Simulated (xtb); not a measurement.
# C3H7O− (SMILES CC(C)[O-]): GFN2-xTB

Aim: the vertical ionisation energy of C3H7O− at GFN2-xTB, from 2 runs. 

The calculation is run with xtb 6.7.1.

2 further runs of the same task are left out: 2 set aside as unsound or not needed.

## Step 1: Starting point

C3H7O− has 11 atoms, charge -1, and is taken as a singlet. SMILES: `CC(C)[O-]`. The shape is that of a GFN2-xTB optimisation.

Bond lengths: C1–C2 1.582 Å, C2–C3 1.582 Å, C2–O4 1.299 Å, C1–H5 1.089 Å, C1–H6 1.093 Å, C1–H7 1.090 Å, C2–H8 1.165 Å, C3–H9 1.090 Å, C3–H10 1.089 Å, C3–H11 1.093 Å. Some angles: C1–C2–C3 105.5°, C1–C2–O4 114.7°, C3–C2–O4 114.7°, C1–C2–H8 103.4°, C3–C2–H8 103.4°, O4–C2–H8 113.8°, C2–C1–H5 109.2°, C2–C1–H6 111.7°, C2–C1–H7 109.4°, C2–C3–H9 109.4°.

## Step 2: Energy and gradient at GFN2-xTB

coord

```
$coord
     -0.511492170152      2.037030276040     -1.223389795821  c
     -0.964931953756     -0.798125828736     -0.392042581815  c
      1.263773243105     -1.442390156404      1.492997022022  c
     -1.230665241401     -2.383114718504     -2.248698499260  o
     -2.067757222827      2.646863793718     -2.424632001462  h
     -0.384332499226      3.300784621884      0.405402945516  h
      1.231629001725      2.158823124772     -2.313327132722  h
     -2.724909482665     -0.669756733090      0.922809958439  h
      3.055139122944     -1.391046297598      0.478384168449  h
      0.994619551174     -3.345571131037      2.230594922986  h
      1.338927651081     -0.113478053784      3.071938788192  h
$end
```

On the command line:

```
$ xtb coord --json -c -1 --grad --parallel 1 | tee run.log
```

What it wrote:

```text
* xtb version 6.7.1
[...]
          :  # basis functions                  23          :
[...]
          :  # electrons                        26          :
[...]
          :  Hamiltonian                  GFN2-xTB          :
[...]
          :  net charge                         -1          :
          :  unpaired electrons                  0          :
[...]
   *** convergence criteria satisfied after 10 iterations ***
[...]
         ::                     SUMMARY                     ::
         :::::::::::::::::::::::::::::::::::::::::::::::::::::
         :: total energy             -14.208007271382 Eh    ::
         :: gradient norm              0.000734786065 Eh/a0 ::
         :: HOMO-LUMO gap             10.169146767292 eV    ::
         ::.................................................::
         :: SCC energy               -14.355175726655 Eh    ::
         :: -> isotropic ES            0.194407079526 Eh    ::
         :: -> anisotropic ES          0.012675571959 Eh    ::
         :: -> anisotropic XC          0.000508545442 Eh    ::
         :: -> dispersion             -0.005874306353 Eh    ::
         :: repulsion energy           0.147168455273 Eh    ::
         :: add. restraining           0.000000000000 Eh    ::
         :: total charge              -1.000000000000 e     ::
         :::::::::::::::::::::::::::::::::::::::::::::::::::::
[...]
        13        2.0000           -0.0916536              -2.4940 (HOMO)
        14                          0.2820557               7.6751 (LUMO)
[...]
     #   Z          covCN         q      C6AA      α(0)
     1   6 c        3.744    -0.097    22.433     6.756
     2   6 c        3.697     0.199    17.605     6.002
     3   6 c        3.744    -0.097    22.433     6.757
     4   8 o        0.855    -0.761    30.416     7.394
     5   1 h        0.925    -0.008     3.206     2.800
     6   1 h        0.924    -0.036     3.768     3.036
     7   1 h        0.925    -0.009     3.228     2.810
     8   1 h        0.906    -0.136     7.008     4.141
     9   1 h        0.925    -0.010     3.232     2.811
    10   1 h        0.925    -0.008     3.202     2.798
    11   1 h        0.924    -0.036     3.768     3.036
[...]
     #   Z sym  total        # sym  WBO       # sym  WBO       # sym  WBO
 ---------------------------------------------------------------------------
     1   6 c    3.976 --     5 h    0.991     7 h    0.991     6 h    0.989
                             2 c    0.920
     2   6 c    3.974 --     4 o    1.236     1 c    0.920     3 c    0.920
                             8 h    0.899
     3   6 c    3.976 --    10 h    0.991     9 h    0.991    11 h    0.989
                             2 c    0.920
     4   8 o    1.456 --     2 c    1.236
     5   1 h    1.000 --     1 c    0.991
     6   1 h    0.999 --     1 c    0.989
     7   1 h    1.000 --     1 c    0.991
     8   1 h    0.982 --     2 c    0.899
     9   1 h    1.000 --     3 c    0.991
    10   1 h    1.000 --     3 c    0.991
[...]
molecular dipole:
                 x           y           z       tot (Debye)
 q only:        0.974       1.570       1.374
   full:        1.104       1.897       1.709       7.070
molecular quadrupole (traceless):
[...]
          | TOTAL ENERGY              -14.208007271382 Eh   |
          | GRADIENT NORM               0.000734786065 Eh/α |
          | HOMO-LUMO GAP              10.169146767292 eV   |
           -------------------------------------------------
[...]
```

Standard error:

```text
normal termination of xtb
```

Run time: 0.065 s. Hardware: 1 thread of AMD EPYC, shared host.

## Step 3: Doublet neutral C3H7O

xcontrol

```
$chrg 0
$spin 1
$end
```

geom.xyz

```xyz
11

C     -0.27067     1.07795    -0.64739
C     -0.51062    -0.42235    -0.20746
C      0.66876    -0.76328     0.79006
O     -0.65124    -1.26109    -1.18996
H     -1.09421     1.40066    -1.28306
H     -0.20338     1.74670     0.21453
H      0.65175     1.14240    -1.22416
H     -1.44196    -0.35442     0.48833
H      1.61671    -0.73611     0.25315
H      0.52633    -1.77040     1.18038
H      0.70853    -0.06005     1.62560
```

On the command line:

```
$ xtb --grad --input xcontrol -- geom.xyz > out.txt 2> xtb.err
```

What it wrote, cut to the lines that bear on the results:

```text
* xtb version 6.7.1
[...]
          :  # basis functions                  23          :
[...]
          :  # electrons                        25          :
[...]
          :  Hamiltonian                  GFN2-xTB          :
[...]
          :  net charge                          0          :
          :  unpaired electrons                  1          :
[...]
   *** convergence criteria satisfied after 11 iterations ***
[...]
         ::                     SUMMARY                     ::
         :::::::::::::::::::::::::::::::::::::::::::::::::::::
         :: total energy             -13.958519590403 Eh    ::
         :: gradient norm              0.037008491584 Eh/a0 ::
         :: HOMO-LUMO gap             12.006440695975 eV    ::
         ::.................................................::
         :: SCC energy               -14.105688045680 Eh    ::
         :: -> isotropic ES            0.027546854550 Eh    ::
         :: -> anisotropic ES          0.003273134970 Eh    ::
         :: -> anisotropic XC          0.004784803721 Eh    ::
         :: -> dispersion             -0.004347099911 Eh    ::
         :: repulsion energy           0.147168455277 Eh    ::
         :: add. restraining           0.000000000000 Eh    ::
         :: total charge              -0.000000000000 e     ::
         :::::::::::::::::::::::::::::::::::::::::::::::::::::
[...]
        13        1.2342           -0.3953975             -10.7593 (HOMO)
        14                          0.0458311               1.2471 (LUMO)
[...]
molecular dipole:
                 x           y           z       tot (Debye)
 q only:        0.206       0.760       0.839
   full:        0.195       0.887       1.009       3.452
molecular quadrupole (traceless):
[...]
          | TOTAL ENERGY              -13.958519590403 Eh   |
          | GRADIENT NORM               0.037008491584 Eh/α |
          | HOMO-LUMO GAP              12.006440695975 eV   |
           -------------------------------------------------
[...]
```

Standard error:

```text
normal termination of xtb
```

Wall time 0.07 s (1 thread of AMD EPYC, shared host).

## Step 4: Results

Level: GFN2-xTB.

| quantity | value |
| --- | --- |
| singlet C3H7O−: total energy | -14.20801 Eh |
| singlet C3H7O−: HOMO energy | -2.49 eV |
| singlet C3H7O−: LUMO energy | 7.68 eV |
| singlet C3H7O−: HOMO–LUMO gap | 10.17 eV |
| singlet C3H7O−: dispersion energy | -15.42 kJ/mol |
| singlet C3H7O−: largest force on an atom | 0.025 eV/Å |
| singlet C3H7O−: mean polarisability (D4 model) | 48.3 bohr³ |
| doublet neutral C3H7O: total energy | -13.95852 Eh |
| doublet neutral C3H7O: dipole moment | 3.45 D |
| doublet neutral C3H7O: HOMO energy (partly filled) | -10.76 eV |
| doublet neutral C3H7O: LUMO energy | 1.25 eV |
| doublet neutral C3H7O: dispersion energy | -11.41 kJ/mol |
| doublet neutral C3H7O: largest force on an atom | 1.330 eV/Å |
| doublet neutral C3H7O: mean polarisability (D4 model) | 42.0 bohr³ |
| vertical detachment energy (to the doublet neutral) | 6.789 eV |

The vertical ionisation energy comes to 6.79 eV (655 kJ/mol). No empirical shift is applied, and without it xTB methods put this difference several eV too high. Mulliken charges (singlet C3H7O−) run from -0.76 on O4 to +0.20 on C2.
